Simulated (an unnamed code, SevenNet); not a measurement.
1T (CdI2-type) TiTe2: properties by level of theory

```
level (code)     equilibrium lattice constant a (Å)  lattice parameter c (Å)  formation enthalpy (eV/atom)
---------------  ----------------------------------  -----------------------  ----------------------------
SevenNet-0                                        ?                        ?                             ?
PBEsol (unnamed code)                               3.696                        ?                        -0.721
revPBE (unnamed code)                                   ?                    9.735                        -0.720
```

Some entries are withheld; supply them.


- SevenNet-0, equilibrium lattice constant a (Å): 3.738
- SevenNet-0, lattice parameter c (Å): 7.266
- SevenNet-0, formation enthalpy (eV/atom): -0.748
- PBEsol (unnamed code), lattice parameter c (Å): 6.444
- revPBE (unnamed code), equilibrium lattice constant a (Å): 3.796

Caveats: an element that serves as reference has a cell well above its measured volume (revPBE); for a layered or molecular solid the relaxed cell lies over 5 % above the published volume, where the minimum is so shallow that c is only rough (revPBE); the cell comes from a level without a dispersion term, which matters for the spacing of layers, chains or molecules (PBEsol, revPBE); the potential learnt from PBE and PBE+U data, which lack a dispersion term, and its long c is a wide gap between layers of the same 1T structure (SevenNet-0). The unnamed code's density-functional and Hartree–Fock values are scalar-relativistic unless marked +SOC, with PAW data made under PBE.

Computed values are for the static lattice.
